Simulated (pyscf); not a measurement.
A first-order saddle from PySCF, ωB97X-D3(BJ)/def2-SVP:

```xyz
10

O      2.0435    -0.1324    -1.2355
Ru     0.4248    -0.0900    -0.8105
O      0.1862     1.4460    -0.1792
O     -0.4994    -0.6355    -2.0678
C     -1.4515     0.0943     1.4931
O     -0.7830    -0.8010     0.6328
H     -2.3233     0.5416     0.9866
H     -1.7839    -0.4751     2.3757
H     -0.7852     0.9178     1.8101
H      0.6806    -1.1736     0.3408
```
Charge 0, spin multiplicity 1.

Surface: singlet, charge 0. Lowest wavenumbers (cm⁻¹): 976i, 92, 155, 205, 247.

### Question
What reaction is this the transition state of?

### Answer
O=Ru(=O)=O [singlet] + methanol (H₃C–OH) <-> H₃C–O–RuH(=O)(=O)=O, an insertion read from left to right: H–O broken and O–Ru, H–Ru formed. At ωB97M-D3(BJ)/def2-TZVP it lies +56.1 kcal/mol from the left side and +6.3 kcal/mol from the right (each side as separated species at their lowest minima found). On the reactant side the descent ends in a complex, 4.6 kcal/mol under the separated species and 57.7 kcal/mol under the saddle at ωB97X-D3(BJ)/def2-TZVP. At ωB97X-D3(BJ) the barrier from the zero used here is 53.1 kcal/mol. The other spin state of O=Ru(=O)=O [singlet] is not in these data. H₃C–O–RuH(=O)(=O)=O lies 83.7 kcal/mol over its isomer H₃C–O–Ru(=O)(=O)–OH [singlet] (electronic energy, ωB97M-D3(BJ)). This is the saddle that the search found; another between the same sides may lie lower. One closed-shell reference is unstable to symmetry breaking; treat the single-reference values with care. Elements past Kr carry the def2 core potentials, without spin-orbit coupling.
